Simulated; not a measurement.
Reaction (substitution at a C–C bond): `CCC(O)(O)F` + `N=C(O)Cl` → `C/N=C(/O)Cl` + `CC(O)(O)F`

Calculated with an electronic-structure code (gas phase, PBE0-D4/def2-TZVP geometries, no zero-point term in ΔE). CCSD(T)/CBS is the MP2 limit (def2-TZVPP, def2-QZVPP) plus CCSD(T) − MP2 in def2-TZVPP, frozen cores. DFT in def2-TZVPP. Each species was taken in one conformer, which may not be the lowest.

| level | ΔE (kJ/mol) |
| --- | --- |
| r2SCAN | 14.7 |
| MP2/CBS(def2) | 16.7 |

(1) What does CCSD(T)/CBS give? (Best estimate.)

Largest T1 diagnostic among the species: 0.013.

Results:

(1) The program gave: +18.3 kJ/mol. The listed levels differ from it by -3.6, -1.6 kJ/mol.

From PBE to PBE0 (25 % exact exchange), in def2-TZVPP and without D4, ΔE moves by +3.9 kJ/mol.

CCSD(T)/CBS has its own doubt, a few kJ/mol and more with outer-core shells, so smaller differences from it don't rank the levels.

Wall times of runs on species here: PBE0-D4/def2-TZVP vibrational analysis (2 runs), 58 s to 3.1 min each. They ran on 2 threads of Arm Neoverse V1 or Arm Neoverse V2. Shared hosts; development build.
